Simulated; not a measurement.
Stretching the C1–Si2 bond in CH6Si (SMILES C[SiH3]) (multiplicity 1 held, fragments rigid). Energies count from the point at 1.876 Å.
Geometry at that point (charge 0, multiplicity 1):
```xyz
8

C     -1.23649    -0.11630     0.01880
Si     0.63119     0.05937    -0.00960
H     -1.68363     0.59556     0.71505
H     -1.52802    -1.12126     0.32947
H     -1.65960     0.06753    -0.97046
H      1.02085     1.42678    -0.43242
H      1.23270    -0.91039    -0.95733
H      1.19998    -0.19156     1.33724
```

U- levels take the lowest unrestricted solution at each point, which mixes spins at long bonds. Active spaces are followed from a long bond inwards. Levels need not reach the same state.

Cores are frozen in the correlated methods.

The values were computed with an electronic-structure code (Gaussian orbitals).

Question: Give the energy at R = 6.004 Å at the level FIC-MRCISD+Q on CASSCF(2,2)/cc-pV(D+d)Z.

Answer: 4.09 eV

Question: What is the computed energy at R = 6.004 Å (U-SCS-MP2/cc-pV(D+d)Z)?

Answer: 4.19 eV

Doubts at one or more of the structures used: a spin-contaminated determinant (U-SCS-MP2/cc-pV(D+d)Z).

The program is an electronic-structure code.
